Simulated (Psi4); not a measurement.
# C2H6S2 (dimethyl disulfide) at PBE0/cc-pVDZ, part 2 of 2

Psi4 1.11.

### 3 The doublet cation at the same level

Input file job.py:

```python
import psi4

psi4.set_memory('1600 MB')
psi4.set_num_threads(1)
psi4.core.set_output_file('psi4.out', False)

m = psi4.geometry("""
1 2
C     -1.051300     1.501800    -0.317200
S      0.740400     1.356700    -0.153900
S      0.967800    -0.119700     1.216900
C      0.915200    -1.624600     0.221900
H     -1.485400     0.595200    -0.738400
H     -1.506100     1.726500     0.646700
H     -1.228700     2.332500    -1.004300
H      1.095800    -2.452600     0.911400
H     -0.061400    -1.758100    -0.243200
H      1.696600    -1.608900    -0.536800
symmetry c1
""")

psi4.set_options({
    'basis': 'cc-pVDZ',
    'reference': 'uks',
    'puream': True,
    'e_convergence': 1e-09,
    'd_convergence': 1e-08,
    'scf_type': 'pk',
    'dft_radial_points': 99,
    'dft_spherical_points': 590,
    'maxiter': 200,
})

E = psi4.gradient("pbe0", molecule=m)
print('gradient / Eh bohr^-1')
print(E.np.round(6))
```

Command:

```console
$ python job.py
```

psi4.out:

```text
gradient() will perform analytic gradient computation.

   => Loading Basis Set <=

    Name: CC-PVDZ
    Role: ORBITAL
    Keyword: BASIS

         ---------------------------------------------------------
                                   SCF
                              UKS Reference
                        1 Threads,   1525 MiB Core
         ---------------------------------------------------------

  ==> Geometry <==

    Molecular point group: c1
    Full point group: C1

    Geometry (in Angstrom), charge = 1, multiplicity = 2:

       Center              X                  Y                   Z               Mass
    ------------   -----------------  -----------------  -----------------  -----------------
         C           -1.599018273612     1.109195427034    -0.656280680629    12.000000000000
         S            0.192681726388     0.964095427034    -0.492980680629    31.972071174400
         S            0.420081726388    -0.512304572966     0.877819319371    31.972071174400
         C            0.367481726388    -2.017204572966    -0.117180680629    12.000000000000
         H           -2.033118273612     0.202595427034    -1.077480680629     1.007825032230
         H           -2.053818273612     1.333895427034     0.307619319371     1.007825032230
         H           -1.776418273612     1.939895427034    -1.343380680629     1.007825032230
         H            0.548081726388    -2.845204572966     0.572319319371     1.007825032230
         H           -0.609118273612    -2.150704572966    -0.582280680629     1.007825032230
         H            1.148881726388    -2.001504572966    -0.875880680629     1.007825032230

  Running in c1 symmetry.

  Rotational constants: A =      0.27803  B =      0.09322  C =      0.08561 [cm^-1]
  Rotational constants: A =   8335.05343  B =   2794.75488  C =   2566.41725 [MHz]
  Nuclear repulsion =  223.208564869706038

  Charge       = 1
  Multiplicity = 2
  Electrons    = 49
  Nalpha       = 25
  Nbeta        = 24

  ==> Algorithm <==

  SCF Algorithm Type is PK.
  DIIS enabled.
  MOM disabled.
  Fractional occupation disabled.
  Guess Type is SAD.
  Energy threshold   = 1.00e-09
  Density threshold  = 1.00e-08
  Integral threshold = 1.00e-12

  ==> Primary Basis <==

  Basis Set: CC-PVDZ
    Blend: CC-PVDZ
    Number of shells: 46
    Number of basis functions: 94
    Number of Cartesian functions: 98
    Spherical Harmonics?: true
    Max angular momentum: 2

  ==> DFT Potential <==

   => LibXC <=

    Version 7.1.2

   => Composite Functional: PBE0 <=

    PBE0 Hyb-GGA Exchange-Correlation Functional

    Deriv               =              1
    GGA                 =           TRUE
    Meta                =          FALSE

    Exchange Hybrid     =           TRUE
    MP2 Hybrid          =          FALSE

   => Exchange Functionals <=

    0.7500   Perdew, Burke & Ernzerhof

   => Exact (HF) Exchange <=

    0.2500               HF

   => Correlation Functionals <=

    1.0000   Perdew, Burke & Ernzerhof

   => LibXC Density Thresholds  <==

    XC_HYB_GGA_XC_PBEH:  1.00E-15

   => Molecular Quadrature <=

    Radial Scheme          =       TREUTLER
    Pruning Scheme         =           NONE
    Nuclear Scheme         =       TREUTLER

    Blocking Scheme        =         OCTREE
    BS radius alpha        =              1
    Pruning alpha          =              1
    Radial Points          =             99
    Spherical Points       =            590
    Total Points           =         546604
    Total Blocks           =           3868
    Max Points             =            256
    Max Functions          =             94
    Weights Tolerance      =       1.00E-15

  ==> Integral Setup <==

  Using in-core PK algorithm.
   Calculation information:
      Number of atoms:                  10
      Number of AO shells:              46
      Number of primitives:            174
      Number of atomic orbitals:        98
      Number of basis functions:        94

      Integral cutoff                 1.00e-12
      Number of threads:                 1

  Performing in-core PK
  Using 19940690 doubles for integral storage.
  We computed 557411 shell quartets total.
  Whereas there are 584821 unique shell quartets.

  ==> DiskJK: Disk-Based J/K Matrices <==

    J tasked:                  Yes
    K tasked:                  Yes
    wK tasked:                  No
    Memory [MiB]:              595
    Schwarz Cutoff:          1E-12

  Cached 33.4% of DFT collocation blocks in 0.413 [GiB].

  Minimum eigenvalue in the overlap matrix is 1.1501487220E-02.
  Reciprocal condition number of the overlap matrix is 2.3475219660E-03.
    Using symmetric orthogonalization.

  ==> Pre-Iterations <==

  SCF Guess: Superposition of Atomic Densities via on-the-fly atomic UHF (no occupation information).

   -------------------------
    Irrep   Nso     Nmo
   -------------------------
     A         94      94
   -------------------------
    Total      94      94
   -------------------------

  ==> Iterations <==

                        Total Energy        Delta E     RMS |[F,P]|

   @UKS iter SAD:  -875.44526907465865   -8.75445e+02   0.00000e+00
   @UKS iter   1:  -875.28413352883911    1.61136e-01   7.01559e-03 DIIS/ADIIS
   @UKS iter   2:  -875.13646287999620    1.47671e-01   8.41109e-03 DIIS/ADIIS
   @UKS iter   3:  -875.50947488787369   -3.73012e-01   7.56248e-04 DIIS/ADIIS
   @UKS iter   4:  -875.51267549922409   -3.20061e-03   2.32768e-04 DIIS/ADIIS
   @UKS iter   5:  -875.51301711020687   -3.41611e-04   5.25342e-05 DIIS
   @UKS iter   6:  -875.51303637634680   -1.92661e-05   1.22076e-05 DIIS
   @UKS iter   7:  -875.51303856506979   -2.18872e-06   7.52326e-06 DIIS
   @UKS iter   8:  -875.51303900726964   -4.42200e-07   6.10646e-06 DIIS
   @UKS iter   9:  -875.51303932169310   -3.14423e-07   2.09332e-06 DIIS
   @UKS iter  10:  -875.51303942085542   -9.91623e-08   5.27490e-07 DIIS
   @UKS iter  11:  -875.51303943021878   -9.36336e-09   1.45210e-07 DIIS
   @UKS iter  12:  -875.51303943049027   -2.71484e-10   4.22346e-08 DIIS
   @UKS iter  13:  -875.51303943050493   -1.46656e-11   2.67555e-08 DIIS
   @UKS iter  14:  -875.51303943051016   -5.22959e-12   2.05485e-08 DIIS
   @UKS iter  15:  -875.51303943051369   -3.52429e-12   1.67508e-08 DIIS
   @UKS iter  16:  -875.51303943051778   -4.09273e-12   1.38752e-08 DIIS
   @UKS iter  17:  -875.51303943052233   -4.54747e-12   9.50765e-09 DIIS
  Energy and wave function converged.

  ==> Post-Iterations <==

   Electrons on quadrature grid:
      Nalpha   =   24.9999983794 ; deviation = -1.621e-06
      Nbeta    =   23.9999983363 ; deviation = -1.664e-06
      Ntotal   =   48.9999967157 ; deviation = -3.284e-06

   @Spin Contamination Metric:   4.934000102E-03
   @S^2 Expected:                7.500000000E-01
   @S^2 Observed:                7.549340001E-01
   @S   Expected:                5.000000000E-01
   @S   Observed:                5.000000000E-01

    Orbital Energies [Eh]
    ---------------------

    Alpha Occupied:

       1A    -89.321427     2A    -89.321401     3A    -10.469907
       4A    -10.469902     5A     -8.288609     6A     -8.288555
       7A     -6.225049     8A     -6.224761     9A     -6.222876
      10A     -6.222848    11A     -6.217698    12A     -6.217638
      13A     -1.104748    14A     -1.008497    15A     -0.913822
      16A     -0.835994    17A     -0.686652    18A     -0.667909
      19A     -0.665431    20A     -0.635192    21A     -0.630851
      22A     -0.608376    23A     -0.565662    24A     -0.507852
      25A     -0.501487

    Alpha Virtual:

      26A     -0.239985    27A     -0.162226    28A     -0.159316
      29A     -0.105210    30A     -0.059710    31A     -0.043819
      32A     -0.041482    33A     -0.036567    34A     -0.012268
      35A      0.114253    36A      0.162267    37A      0.162503
      38A      0.168103    39A      0.193166    40A      0.229161
      41A      0.236282    42A      0.269007    43A      0.270870
      44A      0.272622    45A      0.291060    46A      0.356176
      47A      0.378731    48A      0.379719    49A      0.398041
      50A      0.412914    51A      0.446987    52A      0.452634
      53A      0.460991    54A      0.471973    55A      0.473883
      56A      0.502969    57A      0.505089    58A      0.545749
      59A      0.580628    60A      0.597027    61A      0.618997
      62A      0.749938    63A      0.784424    64A      0.854078
      65A      0.870780    66A      0.887690    67A      0.916906
      68A      0.961249    69A      1.007386    70A      1.104478
      71A      1.215592    72A      1.217175    73A      1.411304
      74A      1.428127    75A      1.443753    76A      1.445826
      77A      1.445828    78A      1.467563    79A      1.523118
      80A      1.533107    81A      1.533515    82A      1.561331
      83A      1.731127    84A      1.747978    85A      1.935040
      86A      1.937105    87A      1.946773    88A      1.952760
      89A      2.235195    90A      2.249538    91A      2.253382
      92A      2.265771    93A      2.270393    94A      2.278889

    Beta Occupied:

       1A    -89.318603     2A    -89.318578     3A    -10.469272
       4A    -10.469266     5A     -8.285621     6A     -8.285564
       7A     -6.222908     8A     -6.222596     9A     -6.217620
      10A     -6.217581    11A     -6.211818    12A     -6.211793
      13A     -1.089468    14A     -0.998076    15A     -0.907951
      16A     -0.818385    17A     -0.681037    18A     -0.655158
      19A     -0.654549    20A     -0.632117    21A     -0.626961
      22A     -0.592945    23A     -0.558192    24A     -0.471444

    Beta Virtual:

      25A     -0.402101    26A     -0.228358    27A     -0.152217
      28A     -0.150635    29A     -0.103735    30A     -0.057539
      31A     -0.041451    32A     -0.038986    33A     -0.033526
      34A     -0.009669    35A      0.122253    36A      0.168268
      37A      0.173897    38A      0.180201    39A      0.202567
      40A      0.239302    41A      0.250615    42A      0.278939
      43A      0.279279    44A      0.289589    45A      0.308475
      46A      0.365350    47A      0.383810    48A      0.386331
      49A      0.406044    50A      0.421633    51A      0.459465
      52A      0.459553    53A      0.467267    54A      0.474741
      55A      0.478656    56A      0.509894    57A      0.514576
      58A      0.550869    59A      0.598268    60A      0.603230
      61A      0.626152    62A      0.758451    63A      0.791872
      64A      0.860530    65A      0.874950    66A      0.893948
      67A      0.919477    68A      0.964102    69A      1.020546
      70A      1.109047    71A      1.217757    72A      1.219302
      73A      1.413606    74A      1.430417    75A      1.445654
      76A      1.449022    77A      1.449094    78A      1.470159
      79A      1.525834    80A      1.535338    81A      1.536801
      82A      1.564336    83A      1.733437    84A      1.750305
      85A      1.937191    86A      1.939091    87A      1.948534
      88A      1.954962    89A      2.237138    90A      2.253029
      91A      2.256052    92A      2.267364    93A      2.272354
      94A      2.279654

    Final Occupation by Irrep:
              A
    DOCC [    24 ]
    SOCC [     1 ]
    NA   [    25 ]
    NB   [    24 ]

  @UKS Final Energy:  -875.51303943052233

   => Energetics <=

    Nuclear Repulsion Energy =            223.2085648697060378
    One-Electron Energy =               -1638.2975289812702613
    Two-Electron Energy =                 587.8136909008190969
    DFT Exchange-Correlation Energy =     -48.2377662197773631
    Empirical Dispersion Energy =           0.0000000000000000
    VV10 Nonlocal Energy =                  0.0000000000000000
    Total Energy =                       -875.5130394305223263

  UHF NO Occupations:
  HONO-2 :   23  A 1.9995876
  HONO-1 :   24  A 1.9983610
  HONO-0 :   25  A 1.0000000
  LUNO+0 :   26  A 0.0016390
  LUNO+1 :   27  A 0.0004124
  LUNO+2 :   28  A 0.0002376
  LUNO+3 :   29  A 0.0000699

Computation Completed

Properties will be evaluated at   0.000000,   0.000000,   0.000000 [a0]

Properties computed using the SCF density matrix

 Multipole Moments:

 ------------------------------------------------------------------------------------
     Multipole            Electronic (a.u.)      Nuclear  (a.u.)        Total (a.u.)
 ------------------------------------------------------------------------------------

 L = 1.  Multiply by 2.5417464519 to convert [e a0] to [Debye]
 Dipole X            :          3.7655406           -4.4607244           -0.6951838
 Dipole Y            :          2.7761488           -3.2889335           -0.5127847
 Dipole Z            :          2.3648493           -2.8013943           -0.4365451
 Magnitude           :                                                    0.9678844

 ------------------------------------------------------------------------------------

	total time  =        109 seconds =       1.82 minutes

         ------------------------------------------------------------
                                   SCF GRAD
         ------------------------------------------------------------

  ==> Geometry <==

    Molecular point group: c1
    Full point group: C1

    Geometry (in Angstrom), charge = 1, multiplicity = 2:

       Center              X                  Y                   Z               Mass
    ------------   -----------------  -----------------  -----------------  -----------------
         C           -1.599018273612     1.109195427034    -0.656280680629    12.000000000000
         S            0.192681726388     0.964095427034    -0.492980680629    31.972071174400
         S            0.420081726388    -0.512304572966     0.877819319371    31.972071174400
         C            0.367481726388    -2.017204572966    -0.117180680629    12.000000000000
         H           -2.033118273612     0.202595427034    -1.077480680629     1.007825032230
         H           -2.053818273612     1.333895427034     0.307619319371     1.007825032230
         H           -1.776418273612     1.939895427034    -1.343380680629     1.007825032230
         H            0.548081726388    -2.845204572966     0.572319319371     1.007825032230
         H           -0.609118273612    -2.150704572966    -0.582280680629     1.007825032230
         H            1.148881726388    -2.001504572966    -0.875880680629     1.007825032230

  Nuclear repulsion =  223.208564869706038

  ==> Basis Set <==

  Basis Set: CC-PVDZ
    Blend: CC-PVDZ
    Number of shells: 46
    Number of basis functions: 94
    Number of Cartesian functions: 98
    Spherical Harmonics?: true
    Max angular momentum: 2

  ==> DirectJKGrad: Integral-Direct SCF Gradients <==

    Gradient:                    1
    J tasked:                  Yes
    K tasked:                  Yes
    wK tasked:                  No
    Integrals threads:           1
    Schwarz Cutoff:          1E-12

  ==> DFT Potential <==

   => LibXC <=

    Version 7.1.2

   => Composite Functional: PBE0 <=

    PBE0 Hyb-GGA Exchange-Correlation Functional

    Deriv               =              1
    GGA                 =           TRUE
    Meta                =          FALSE

    Exchange Hybrid     =           TRUE
    MP2 Hybrid          =          FALSE

   => Exchange Functionals <=

    0.7500   Perdew, Burke & Ernzerhof

   => Exact (HF) Exchange <=

    0.2500               HF

   => Correlation Functionals <=

    1.0000   Perdew, Burke & Ernzerhof

   => LibXC Density Thresholds  <==

    XC_HYB_GGA_XC_PBEH:  1.00E-15

   => Molecular Quadrature <=

    Radial Scheme          =       TREUTLER
    Pruning Scheme         =           NONE
    Nuclear Scheme         =       TREUTLER

    Blocking Scheme        =         OCTREE
    BS radius alpha        =              1
    Pruning alpha          =              1
    Radial Points          =             99
    Spherical Points       =            590
    Total Points           =         546604
    Total Blocks           =           3868
    Max Points             =            256
    Max Functions          =             94
    Weights Tolerance      =       1.00E-15

  -Total Gradient:
     Atom            X                  Y                   Z
    ------   -----------------  -----------------  -----------------
       1        0.001910624943     0.008849591436     0.014960021348
       2        0.004998684761    -0.017442335434    -0.013923801188
       3       -0.022147032615     0.004783394435     0.003139414488
       4        0.016534160556     0.004739065440    -0.003375530850
       5        0.004492323021     0.005534389372     0.002814949921
       6       -0.002775320766    -0.001426581017    -0.008438517146
       7       -0.002188502176    -0.004199506681     0.004536555160
       8       -0.000334371754     0.002355265407    -0.006119548030
       9        0.006145686827     0.002321971860     0.003884688291
      10       -0.006639594924    -0.005517752777     0.002519648042

	total time  =         63 seconds =       1.05 minutes
```

Standard output:

```text
gradient / Eh bohr^-1
[[ 0.001911  0.00885   0.01496 ]
 [ 0.004999 -0.017442 -0.013924]
 [-0.022147  0.004783  0.003139]
 [ 0.016534  0.004739 -0.003376]
 [ 0.004492  0.005534  0.002815]
 [-0.002775 -0.001427 -0.008439]
 [-0.002189 -0.0042    0.004537]
 [-0.000334  0.002355 -0.00612 ]
 [ 0.006146  0.002322  0.003885]
 [-0.00664  -0.005518  0.00252 ]]
```

Run time: 2.9 min. Hardware: 1 thread of Intel Xeon Platinum 8259CL at 2.50GHz (Skylake/Cascade Lake), shared host; peak memory 0.92 GiB.

### 4 What came out

What follows sums up all 2 parts.

At PBE0/cc-pVDZ:

| quantity | value |
| --- | --- |
| singlet C2H6S2: total energy | -875.83616 Eh |
| singlet C2H6S2: dipole moment | 2.08 D |
| singlet C2H6S2: HOMO energy | -6.63 eV |
| singlet C2H6S2: LUMO energy | 0.11 eV |
| singlet C2H6S2: HOMO–LUMO gap | 6.74 eV |
| singlet C2H6S2: largest force on an atom | 0.709 eV/Å |
| doublet cation: total energy | -875.51304 Eh |
| doublet cation: HOMO energy (highest over α and β) | -12.83 eV |
| doublet cation: LUMO energy (lowest over α and β) | -10.94 eV |
| doublet cation: ⟨S²⟩ | 0.755 |
| doublet cation: largest force on an atom | 1.176 eV/Å |
| vertical ionisation energy (to the doublet cation) | 8.793 eV |

What this shows: Removing an electron at fixed nuclei costs 8.79 eV (203 kcal/mol). The largest force (singlet C2H6S2) is 0.71 eV/Å: the shape isn't a stationary point for this species at this level. The negative HOMO energy of the first species, 6.63 eV, lies 2.16 eV below that difference.
